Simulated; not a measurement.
Input file:

```yaml
crystal:
  periodic: [false, false, false]
  atoms:
    - {symbol: As, position_ang: [0.000000, 0.000000, 0.000000]}
    - {symbol: H, position_ang: [0.000000, 0.000000, 5.166000]}
basis:
  gaussian: {orbitals: cc-pVTZ}
magnetization: {spin_polarized: false, initial_magnetization: 2}
correlation: {method: ccsdtq, electrons: outside_noble_gas}
```

```sh
$ dft run in.yaml --threads 2 --pin off --events-out ev --progress --plain --max-ram 24576MiB --backend cuda --devices 0, --max-vram 18GiB
```

The program prints:

```
490 factors; integrals over basis functions are off by at most 2.3e-7 eV
mean field evaluation 1: about -60801.1970 eV, gradient 1.4e1 eV
mean field evaluation 2: about -60801.1971 eV, gradient 1.4e1 eV
mean field evaluation 4: about -60806.8212 eV, gradient 9.0e0 eV
mean field evaluation 8: about -60807.8779 eV, gradient 1.9e0 eV
mean field evaluation 16: about -60807.9046 eV, gradient 3.4e-5 eV
mean field evaluation 32: about -60807.9046 eV, gradient 2.2e-3 eV
mean field evaluation 64: about -60807.9048 eV, gradient 2.7e-10 eV
mean field evaluation 96: about -60807.9042 eV, gradient 2.6e-2 eV
mean field evaluation 128: about -60807.9047 eV, gradient 2.7e-3 eV
mean field evaluation 160: about -60807.9046 eV, gradient 2.9e-6 eV
...
cycle 290  -7.66020084 eV  change    1.2e-4 eV  update   5.5e-5
cycle 291  -7.66061807 eV  change   -4.2e-4 eV  update   4.3e-5
cycle 292  -7.66039556 eV  change    2.2e-4 eV  update   8.5e-5
cycle 293  -7.66020187 eV  change    1.9e-4 eV  update   6.2e-5
cycle 294  -7.66046342 eV  change   -2.6e-4 eV  update   4.4e-5
cycle 295  -7.65998202 eV  change    4.8e-4 eV  update   6.9e-5
cycle 296  -7.66042869 eV  change   -4.5e-4 eV  update   2.2e-5
cycle 297  -7.66061579 eV  change   -1.9e-4 eV  update   6.8e-5
cycle 298  -7.66048972 eV  change    1.3e-4 eV  update   8.6e-5
cycle 299  -7.65994686 eV  change    5.4e-4 eV  update   7.3e-5
Error: not converged in 300 cycles: update norm 1.763e-5, energy change -7.502e-5 eV, smallest ratio of the change in the update to the step in singles and doubles: 1.7e-7
```

The run gave no result to rely on (not converged).

Ran on 2 threads of AMD EPYC 7R13 with a shared H100 80 GB, shared host: 5.9 min wall, 0.87 GiB peak host memory.
